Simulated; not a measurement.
## Rhombohedral A7 Bi: band gap by level of theory

No measured gap is given here.

```json
[
 {"level (code)": "LDA+SOC", "value (eV)": "0.00", "cell (Å³/atom)": "35.38"},
 {"level (code)": "PBE", "value (eV)": "0.00", "cell (Å³/atom)": "35.38"},
 {"level (code)": "PBE-D4", "value (eV)": "0.00", "cell (Å³/atom)": "34.52"},
 {"level (code)": "HSE06", "value (eV)": "0.00", "cell (Å³/atom)": "35.38"},
 {"level (code)": "Hartree–Fock", "value (eV)": "4.73", "cell (Å³/atom)": "63.46"}
]
```

Computed values are for a static lattice. Spin–orbit coupling is included only where a level's name says +SOC; with heavier elements it mostly lowers gaps and can invert bands. A gap of zero means that the bands touch or overlap; how far they overlap is not shown.  HSE06: the run warned that the count of filled bands differs between k points. Hartree–Fock: without a dispersion term the relaxation drove the bilayers far apart (63.46 Å³/atom against the measured 35.38), so its gap is that of nearly separate bilayers and not of bulk bismuth, and can't be compared with the other rows. Values are at the measured cell; PBE-D4 at the level's own relaxed cell; Hartree–Fock at the level's own relaxed cell. Cutoffs and k meshes differ between the levels. The program's density-functional and Hartree–Fock values are scalar-relativistic unless marked +SOC, with PAW data made under PBE.

The program is a first-principles code.
